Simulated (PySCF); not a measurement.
The dipole of `CC[C@@H](C)N` (sec-butylamine) from its density and from atomic charges.

Coordinates (PBE0-D3(BJ)/def2-TZVP, Å) and charges (e) from the PBE0/pcSseg-2 density (PySCF):

| atom | x | y | z | Mulliken | IAO | Hirshfeld | ESP-fitted |
| --- | --- | --- | --- | --- | --- | --- | --- |
| C1 | -1.735 | -0.384 | -0.068 | -0.0895 | -0.4312 | -0.1256 | -0.1690 |
| C2 | -0.617 | -0.235 | 0.952 | -0.0214 | -0.2591 | -0.0782 | +0.0784 |
| C3 | 0.701 | 0.298 | 0.394 | +0.0679 | +0.0089 | +0.0109 | +0.4738 |
| C4 | 1.342 | -0.659 | -0.607 | -0.0495 | -0.4469 | -0.1344 | -0.6307 |
| N5 | 0.505 | 1.648 | -0.125 | -0.3395 | -0.6032 | -0.2409 | -1.0041 |
| H6 | -1.998 | 0.577 | -0.517 | +0.0224 | +0.1368 | +0.0400 | +0.0521 |
| H7 | -1.470 | -1.074 | -0.872 | +0.0199 | +0.1349 | +0.0381 | +0.0366 |
| H8 | -2.639 | -0.771 | 0.407 | +0.0400 | +0.1481 | +0.0445 | +0.0456 |
| H9 | -0.942 | 0.448 | 1.742 | +0.0322 | +0.1435 | +0.0401 | -0.0059 |
| H10 | -0.425 | -1.204 | 1.426 | +0.0205 | +0.1302 | +0.0397 | -0.0305 |
| H11 | 1.384 | 0.396 | 1.246 | +0.0253 | +0.1346 | +0.0415 | +0.0039 |
| H12 | 0.720 | -0.774 | -1.498 | +0.0087 | +0.1339 | +0.0371 | +0.1470 |
| H13 | 2.315 | -0.279 | -0.931 | +0.0211 | +0.1387 | +0.0382 | +0.1384 |
| H14 | 1.496 | -1.651 | -0.173 | +0.0303 | +0.1389 | +0.0420 | +0.1500 |
| H15 | -0.053 | 1.616 | -0.971 | +0.1022 | +0.2428 | +0.1008 | +0.3434 |
| H16 | 1.396 | 2.051 | -0.390 | +0.1094 | +0.2491 | +0.1061 | +0.3711 |

Question: Form Σ q r in debye for every column and set it beside the full dipole.

Answer: The full density gives (0.59, -0.70, -0.76) D, 1.19 D in size; dipole vectors point from the negative to the positive end.

```
    scheme    μx     μy     μz  size (D)  share of the full size (%)  angle to the full dipole (°)
  Mulliken  0.20  -0.86   0.04      0.89                          75                            49
       IAO  0.50  -0.76  -0.38      0.98                          83                            18
 Hirshfeld  0.20  -0.16  -0.22      0.34                          28                             9
ESP-fitted  0.58  -0.70  -0.78      1.19                         100                             1
```

Question: Which set comes closest?

Answer: Length of the difference vector: ESP-fitted 0.03 D, IAO 0.39 D, Hirshfeld 0.86 D, Mulliken 0.90 D. Closest: ESP-fitted. 

Question: What is left for the Hirshfeld atoms' own dipoles?

Answer: The Hirshfeld atoms' densities add up to the full density, so μ = Σ q r + Σ (atomic dipoles). The atomic dipoles sum to (0.59, -0.70, -0.76) − (0.20, -0.16, -0.22) = (0.39, -0.54, -0.54) D, 0.86 D in size.

Question: With the origin at the mean of the coordinates, (-0.001, 0.000, 0.001) Å, which are the largest single terms, by size, of the ESP-fitted dipole along the direction of the full one?

Answer: C4 -4.37, N5 +3.08, H14 +1.32, H13 +1.27, H12 +1.25 D; all 16 atoms together +1.19 D. The single terms depend on the origin, their sum doesn't.

Question: Give the size of the full dipole in other units.

Answer: 1.19 D = 0.467 au = 0.247 e·Å = 3.96 × 10⁻³⁰ C·m.

Geometry: PBE0-D3(BJ)/def2-TZVP, one conformer, isolated molecule.

The run behind these numbers computed NMR shieldings as well. The run took 57 s wall on an Arm Neoverse V1 with one thread, shared host with 32 logical CPUs at a one-minute load of 28, and the process peaked at 1.3 GiB of memory.

Conformer computed: `[CH3:1][CH2:2][C@@H:3]([CH3:4])[NH2:5]`: C1–C2–C3–C4 -65°, H–N5–C3–C2 -71°, H–N5–C3–C2 173°.
